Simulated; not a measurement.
## Energy of hypothetical B in the graphite structure (space group No. 194) less that of α-phase B, by level of theory

No measured value is used here.

```
level (code)         value (meV/atom)
-------------------  ----------------
PBE                      892
PBEsol                   [?]
PBE-D3(BJ)               894
```

Problem. Some entries are withheld; supply them.

Solution. 
- PBEsol, value (meV/atom): 906

Each level is taken at its own relaxed cell. The program's density-functional and Hartree–Fock values are scalar-relativistic unless marked +SOC, with PAW data made under PBE.
